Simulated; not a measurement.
PH, multiplicity 3 (the spin of the measured ground state), most abundant isotopes (1.0078 and 30.9738 u). Constants from fifth-degree fits in 1/R to seven points on the lowest solution found; no spin–orbit coupling, no relativity up to Kr; ω_e x_e and α_e move by some per cent with the fit.

Correlated levels freeze the cores.

Codes used: the program. Values without a source in brackets are computed.

Total energies (hartree; each atom in its lowest state at that level) and vibrational constants (cm⁻¹):

```tsv
level	E(PH) at r_e	E(H)	E(P)	ω_e	ω_e x_e
PBE/def2-TZVPP	-341.722090	-0.499616	-341.102992	2288	39
B3LYP/def2-TZVPP	-341.905593	-0.502154	-341.280585	2342	40
wB97M-V/def2-TZVPP	-341.855983	-0.494111	-341.241421	2390	38
CCSD(T)/def2-QZVPP	-341.444328	-0.499983	-340.829047	2370	43
```

Problem. Work out D_e and D₀ in eV.

Solution. 
D_e = E(H) + E(P) − E(molecule), times 27.2114 eV; D₀ = D_e − (ω_e/2 − ω_e x_e/4)/8065.54.
- PBE/def2-TZVPP: D_e = 3.251, zero point 0.141, D₀ = 3.111 eV
- B3LYP/def2-TZVPP: D_e = 3.343, zero point 0.144, D₀ = 3.199 eV
- wB97M-V/def2-TZVPP: D_e = 3.278, zero point 0.147, D₀ = 3.131 eV
- CCSD(T)/def2-QZVPP: D_e = 3.137, zero point 0.146, D₀ = 2.992 eV
No counterpoise correction is made.
